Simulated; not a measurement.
Molecule: C₂H₈ClSi₂ (charge 0, doublet). It need not be the lowest isomer of its formula. SMILES: [CH2][SiH](C)[SiH2]Cl
Geometry from a B3LYP-D3(BJ)/def2-TZVP optimisation:
```
Si
H 1 1.4873
C 1 1.8350 2 109.96
H 3 1.0839 1 122.89 2 26.46
H 3 1.0845 4 114.69 1 -173.87
C 1 1.8778 2 111.25 3 -125.22
H 6 1.0913 1 110.86 2 63.06
H 6 1.0914 7 108.33 1 121.95
H 6 1.0914 7 108.37 8 116.94
Si 1 2.3555 2 107.28 3 116.81
H 10 1.4810 1 113.34 2 -65.31
H 10 1.4834 11 108.44 1 -126.86
Cl 10 2.0870 11 107.27 12 -115.05
```
Charge 0, spin multiplicity 2.


Wanted: enthalpy of formation at 298 K (from the atomisation energy, B3LYP-D3(BJ)/def2-TZVP harmonic zero-point and thermal terms from the program, and the atoms' enthalpies of formation in the G2/97 table, which holds older values for B and Si; no spin-orbit terms, and no core term in the frozen-core levels), in kJ/mol. Cores are frozen in the correlated levels unless marked. Open shells are spin-unrestricted. Spin-orbit coupling is left out. Non-relativistic. The coupled-cluster limit lacks core correlation, which all-electron functionals hold. CBS(X,Y): correlation extrapolated as X^-3; Hartree-Fock from the larger set.

```csv
level,program,enthalpy of formation at 298 K (kJ/mol),minus last row
HF/6-31G*,unnamed code,1043.4,1075.1
PBE0-D4/def2-TZVPD,unnamed code + dftd4,-30.1,1.6
HSE06-D3(BJ)/def2-TZVPD,unnamed code + dftd3,-31.4,0.3
LC-wPBE-D3(BJ)/def2-TZVPD,unnamed code + dftd3,-31.8,-0.1
MP2/6-31G*,unnamed code,435.1,466.8
SCS-MP2/6-31G*,unnamed code,455.4,487.1
"CCSD(T)/CBS(cc-pV(T+d)Z,cc-pV(Q+d)Z)",unnamed code,-31.7,0.0
```
